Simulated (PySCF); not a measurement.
Identify the unknown among the candidates.

All candidates are C4H6N2.

- Polarisability: 59.2 au [CAM-B3LYP/def2-SVPD]
- Rotational structure: rotational constants A, B, C: 9.229, 3.635, 2.652 GHz [PBE0-D3(BJ)/def2-SVP]
- Dipole: 4.17 D [CAM-B3LYP/def2-SVPD]
- UV, strongest line: among the 6 lowest singlet transitions: S2 at 6.48 eV (191 nm, f = 0.156) [TDDFT CAM-B3LYP/def2-SVPD]
- UV, first state: lowest singlet excitation: 6.32 eV (196 nm, f = 0.008) [TDDFT CAM-B3LYP/def2-SVPD]

Electronic properties: PySCF, gas phase, density fitting. Levels stand in brackets. Geometry: PBE0-D3(BJ)/def2-SVP; no solvent, vibrations or thermal averaging.

Question: Which candidate is it?
A. `Cc1ncc[nH]1`
B. `Cn1ccnc1`
C. `Cn1cccn1`

Answer: B. It is `Cn1ccnc1`. Numbering: `[CH3:1][n:2]1[cH:3][cH:4][n:5][cH:6]1`. Its formula, C4H6N2, gives 3 degrees of unsaturation: 1 ring and 2 π bonds in the structure found (Kekulé form). By its constants the optimised geometry is an asymmetric top.

The others, at the same levels:
- `Cc1ncc[nH]1` fails: its computed lowest singlet excitation is 5.94 eV (209 nm, f = 0.006) (against 6.32 eV) and dipole moment is 3.69 D (against 4.17 D).
- `Cn1cccn1` fails: its computed lowest singlet excitation is 6.59 eV (188 nm, f = 0.112) (against 6.32 eV) and dipole moment is 2.42 D (against 4.17 D).

Wall time of the runs with 12 atoms in the input: TDDFT CAM-B3LYP/def2-SVPD (3 runs), 17 to 79 s each; PBE0-D3(BJ)/def2-SVP geometry optimisation, 33 s. They ran on one thread of Arm Neoverse V1 or Arm Neoverse V2 (where recorded). Each time covers all that its run computed. Some hosts were shared with other jobs.
